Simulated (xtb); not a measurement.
**A workflow on C3H4F2O (SMILES CO/C(F)=C/F)**

Aim: a structure relaxation (GFN2-xTB), then vibrational wavenumbers, then the harmonic vibrations (GFN2-xTB) of C3H4F2O. 

The calculation is run with xtb 6.7.1 later snapshot.

### 1 The system as given

C3H4F2O: 10 atoms, total charge 0, spin state singlet. SMILES: `CO/C(F)=C/F`. The shape is that of a GFN2-xTB optimisation. This is one conformer, not always the lowest. The run starts from this shape.

Bond lengths: C1–O2 1.421 Å, O2–C3 1.338 Å, C3–F4 1.343 Å, C3–C5 1.329 Å, C5–F6 1.345 Å, C1–H7 1.087 Å, C1–H8 1.093 Å, C1–H9 1.093 Å, C5–H10 1.075 Å. Some angles: C1–O2–C3 117.1°, O2–C3–F4 115.7°, O2–C3–C5 122.7°, F4–C3–C5 121.6°, C3–C5–F6 121.6°, O2–C1–H7 105.3°, O2–C1–H8 111.2°, O2–C1–H9 111.2°, C3–C5–H10 123.8°, F6–C5–H10 114.6°.

### 2 A structure relaxation at GFN2-xTB (run 1)

Input file .CHRG:

```
0
```

Input file .UHF:

```
0
```

Input file mol.xyz:

```xyz
10

C     -0.23034000    -1.64324000    -0.26859000
O      0.19520000    -0.34752000    -0.66715000
C      0.04051000     0.64365000     0.21881000
F     -0.51471000     0.29597000     1.39167000
C      0.40846000     1.89585000    -0.03267000
F      0.24140000     2.87564000     0.87333000
H     -0.01514000    -2.28909000    -1.11611000
H     -1.30148000    -1.65767000    -0.05225000
H      0.32071000    -1.98666000     0.61044000
H      0.85540000     2.21307000    -0.95748000
```

Launch:

```
$ xtb mol.xyz --gfn 2 -o vtight | tee mol.out
```

Log:

```text
* xtb version 6.7.1
[...]
          :  # basis functions                  28          :
[...]
          :  # electrons                        36          :
[...]
          :  Hamiltonian                  GFN2-xTB          :
[...]
          :  net charge                          0          :
          :  unpaired electrons                  0          :
[...]
   *** convergence criteria satisfied after 10 iterations ***
[...]
   *** GEOMETRY OPTIMIZATION CONVERGED AFTER 4 ITERATIONS ***
[...]
   *** convergence criteria satisfied after 3 iterations ***
[...]
         ::                     SUMMARY                     ::
         :::::::::::::::::::::::::::::::::::::::::::::::::::::
         :: total energy             -21.954051920728 Eh    ::
         :: gradient norm              0.000099723074 Eh/a0 ::
         :: HOMO-LUMO gap              4.875455121626 eV    ::
         ::.................................................::
         :: SCC energy               -22.113018300941 Eh    ::
         :: -> isotropic ES            0.034204347869 Eh    ::
         :: -> anisotropic ES          0.002569994655 Eh    ::
         :: -> anisotropic XC         -0.007094766995 Eh    ::
         :: -> dispersion             -0.004385204677 Eh    ::
         :: repulsion energy           0.158966380213 Eh    ::
         :: add. restraining           0.000000000000 Eh    ::
         :: total charge              -0.000000000000 e     ::
         :::::::::::::::::::::::::::::::::::::::::::::::::::::
[...]
        18        2.0000           -0.4020824             -10.9412 (HOMO)
        19                         -0.2229127              -6.0658 (LUMO)
[...]
     #   Z          covCN         q      C6AA      α(0)
     1   6          3.652     0.035    20.296     6.470
     2   8          1.705    -0.258    18.282     5.773
     3   6          2.650     0.281    22.246     7.716
     4   9          0.786    -0.201    11.249     3.962
     5   6          2.695     0.058    26.676     8.453
     6   9          0.786    -0.199    11.229     3.958
     7   1          0.925     0.077     2.008     2.216
     8   1          0.924     0.064     2.155     2.296
     9   1          0.924     0.064     2.157     2.297
    10   1          0.926     0.081     1.970     2.195
[...]
          | TOTAL ENERGY              -21.954051920728 Eh   |
          | GRADIENT NORM               0.000099723074 Eh/α |
          | HOMO-LUMO GAP               4.875455121626 eV   |
           -------------------------------------------------
[...]
```

Standard error:

```text
normal termination of xtb
```

Run time: 0.034 s. Hardware: 1 thread of Arm Neoverse V2, shared host.

Step by step:

```tsv
step	energy from the first frame kept (eV)
0	0.0000
1	0.0000
2	0.0000
3	0.0000
```

After the run. Bond lengths: C1–O2 1.421 Å, O2–C3 1.339 Å, C3–F4 1.343 Å, C3–C5 1.329 Å, C5–F6 1.345 Å, C1–H7 1.087 Å, C1–H8 1.093 Å, C1–H9 1.093 Å, C5–H10 1.075 Å. Some angles: C1–O2–C3 117.1°, O2–C3–F4 115.7°, O2–C3–C5 122.7°, F4–C3–C5 121.7°, C3–C5–F6 121.6°, O2–C1–H7 105.3°, O2–C1–H8 111.2°, O2–C1–H9 111.2°, C3–C5–H10 123.8°, F6–C5–H10 114.6°.

### 3 Vibrational wavenumbers at GFN2-xTB (run 2)

.CHRG is that of step 2.

.UHF is that of step 2.

Input file start.xyz:

```xyz
10
start
C     -0.23018500    -1.64311100    -0.26862000
O      0.19628700    -0.34755000    -0.66616700
C      0.04070800     0.64380500     0.22000000
F     -0.51525200     0.29532300     1.39174100
C      0.40824100     1.89583500    -0.03271200
F      0.24074500     2.87677100     0.87212900
H     -0.01601900    -2.28823600    -1.11688800
H     -1.30119200    -1.65698000    -0.05167200
H      0.32103500    -1.98803900     0.60971400
H      0.85564100     2.21218300    -0.95752500
```

Launch:

```
$ xtb start.xyz --hess --gfn2 > out.txt 2> xtb.err
```

Log:

```text
* xtb version 6.7.1
[...]
          :  # basis functions                  28          :
[...]
          :  # electrons                        36          :
[...]
          :  Hamiltonian                  GFN2-xTB          :
[...]
          :  net charge                          0          :
          :  unpaired electrons                  0          :
[...]
   *** convergence criteria satisfied after 10 iterations ***
[...]
         ::                     SUMMARY                     ::
         :::::::::::::::::::::::::::::::::::::::::::::::::::::
         :: total energy             -21.954051920629 Eh    ::
         :: gradient norm              0.000102461614 Eh/a0 ::
         :: HOMO-LUMO gap              4.875464369889 eV    ::
         ::.................................................::
         :: SCC energy               -22.113018395159 Eh    ::
         :: -> isotropic ES            0.034204973163 Eh    ::
         :: -> anisotropic ES          0.002569999123 Eh    ::
         :: -> anisotropic XC         -0.007094675153 Eh    ::
         :: -> dispersion             -0.004385195674 Eh    ::
         :: repulsion energy           0.158966474530 Eh    ::
         :: add. restraining           0.000000000000 Eh    ::
         :: total charge              -0.000000000000 e     ::
         :::::::::::::::::::::::::::::::::::::::::::::::::::::
[...]
        18        2.0000           -0.4020824             -10.9412 (HOMO)
        19                         -0.2229126              -6.0658 (LUMO)
[...]
     #   Z          covCN         q      C6AA      α(0)
     1   6          3.652     0.035    20.296     6.470
     2   8          1.705    -0.258    18.282     5.773
     3   6          2.650     0.281    22.246     7.716
     4   9          0.786    -0.201    11.249     3.962
     5   6          2.695     0.058    26.676     8.453
     6   9          0.786    -0.199    11.229     3.958
     7   1          0.925     0.077     2.008     2.216
     8   1          0.924     0.064     2.155     2.296
     9   1          0.924     0.064     2.157     2.297
    10   1          0.926     0.081     1.970     2.195
[...]
molecular dipole:
                 x           y           z       tot (Debye)
 q only:        0.071      -1.020      -0.679
   full:        0.070      -1.084      -0.709       3.297
molecular quadrupole (traceless):
[...]
          | TOTAL ENERGY              -21.954051920735 Eh   |
          | TOTAL ENTHALPY            -21.879915206964 Eh   |
          | TOTAL FREE ENERGY         -21.918360113903 Eh   |
          | GRADIENT NORM               0.000099850884 Eh/α |
[...]
```

Standard error:

```text
normal termination of xtb
```

It also wrote vibspectrum:

```text
$vibrational spectrum
#  mode     symmetry     wave number   IR intensity    selection rules
#                         cm**(-1)      (km*mol⁻¹)        IR
     1                      -0.00         0.00000          -
     2                      -0.00         0.00000          -
     3                      -0.00         0.00000          -
     4                      -0.00         0.00000          -
     5                       0.00         0.00000          -
     6                       0.00         0.00000          -
     7        a             34.26         6.06130         YES
     8        a            163.89         0.03827         YES
     9        a            177.40         0.93241         YES
    10        a            263.36        10.89153         YES
    11        a            287.83         8.92418         YES
    12        a            458.81         4.55288         YES
    13        a            511.27        30.87343         YES
    14        a            609.65         6.26470         YES
    15        a            714.64         8.53726         YES
    16        a            870.45        41.53691         YES
    17        a           1028.88        74.86896         YES
    18        a           1103.96        96.83808         YES
    19        a           1120.34         1.25032         YES
    20        a           1150.05        30.71106         YES
    21        a           1204.14       277.21132         YES
    22        a           1253.54       237.71870         YES
    23        a           1401.46         7.74160         YES
    24        a           1456.45         9.11809         YES
    25        a           1464.15        12.04701         YES
    26        a           1754.87        78.29014         YES
    27        a           2965.05        18.88955         YES
    28        a           2975.78        26.93991         YES
    29        a           3049.51         4.96949         YES
    30        a           3137.76        15.13627         YES
$end
```

Wall time 0.15 s (1 thread of Arm Neoverse V2, shared host).

### 4 The harmonic vibrations at GFN2-xTB (intensities PTB) (run 3)

Input file input.inp:

```
$chrg 0
$spin 0
$end
```

Edit start.xyz of step 3 so:

```diff
@@ -1,3 +1,3 @@
 10
-start
+
 C     -0.23018500    -1.64311100    -0.26862000
```

Launch:

```
$ xtb start.xyz --input input.inp --ptb --raman --hess --parallel 1 > xtb.out
```

Log:

```text
* xtb version 6.7.1
[...]
          :  # basis functions                  28          :
[...]
          :  # electrons                        36          :
[...]
          :  Hamiltonian                  GFN2-xTB          :
[...]
          :  net charge                          0          :
          :  unpaired electrons                  0          :
[...]
   *** convergence criteria satisfied after 10 iterations ***
[...]
         ::                     SUMMARY                     ::
         :::::::::::::::::::::::::::::::::::::::::::::::::::::
         :: total energy             -21.954051920629 Eh    ::
         :: gradient norm              0.000102461614 Eh/a0 ::
         :: HOMO-LUMO gap              4.875464369889 eV    ::
         ::.................................................::
         :: SCC energy               -22.113018395159 Eh    ::
         :: -> isotropic ES            0.034204973163 Eh    ::
         :: -> anisotropic ES          0.002569999123 Eh    ::
         :: -> anisotropic XC         -0.007094675153 Eh    ::
         :: -> dispersion             -0.004385195674 Eh    ::
         :: repulsion energy           0.158966474530 Eh    ::
         :: add. restraining           0.000000000000 Eh    ::
         :: total charge              -0.000000000000 e     ::
         :::::::::::::::::::::::::::::::::::::::::::::::::::::
[...]
        18        2.0000           -0.4020824             -10.9412 (HOMO)
        19                         -0.2229126              -6.0658 (LUMO)
[...]
     #   Z          covCN         q      C6AA      α(0)
     1   6          3.652     0.035    20.296     6.470
     2   8          1.705    -0.258    18.282     5.773
     3   6          2.650     0.281    22.246     7.716
     4   9          0.786    -0.201    11.249     3.962
     5   6          2.695     0.058    26.676     8.453
     6   9          0.786    -0.199    11.229     3.958
     7   1          0.925     0.077     2.008     2.216
     8   1          0.924     0.064     2.155     2.296
     9   1          0.924     0.064     2.157     2.297
    10   1          0.926     0.081     1.970     2.195
[...]
molecular dipole:
                 x           y           z       tot (Debye)
 q only:        0.071      -1.020      -0.679
   full:        0.070      -1.084      -0.709       3.297
molecular quadrupole (traceless):
[...]
          | TOTAL ENERGY              -21.954051920735 Eh   |
          | TOTAL ENTHALPY            -21.879915206964 Eh   |
          | TOTAL FREE ENERGY         -21.918360113903 Eh   |
          | GRADIENT NORM               0.000099850884 Eh/α |
[...]
```

Standard error:

```text
normal termination of xtb
```

It took 2.4 s on 1 thread of Arm Neoverse V2, shared host.

### 5 What came out

| quantity | value |
| --- | --- |
| run 1, GFN2-xTB: total energy at the end | -21.95405 Eh |
| run 1, GFN2-xTB: dipole moment | 3.30 D |
| run 1, GFN2-xTB: HOMO energy | -10.94 eV |
| run 1, GFN2-xTB: LUMO energy | -6.07 eV |
| run 1, GFN2-xTB: HOMO–LUMO gap | 4.88 eV |
| run 1, GFN2-xTB: dispersion energy | -11.51 kJ/mol |
| run 1, GFN2-xTB: mean polarisability (D4 model) | 45.3 bohr³ |
| run 2, GFN2-xTB: lowest harmonic wavenumber | 34 cm⁻¹ |
| run 2, GFN2-xTB: highest harmonic wavenumber | 3138 cm⁻¹ |
| run 2, GFN2-xTB: zero-point energy | 174.4 kJ/mol |

In words: The optimisation (run 1, GFN2-xTB) took 4 steps and changed the energy by -0.000 eV. Mulliken charges (run 1, GFN2-xTB) run from -0.26 on O2 to +0.28 on C3. All 24 modes (run 2, GFN2-xTB) are real, so the shape is a minimum at this level. All 24 modes (run 3, GFN2-xTB) are real, so the shape is a minimum at this level. Mulliken charges (run 3, GFN2-xTB) run from -0.26 on O2 to +0.28 on C3.
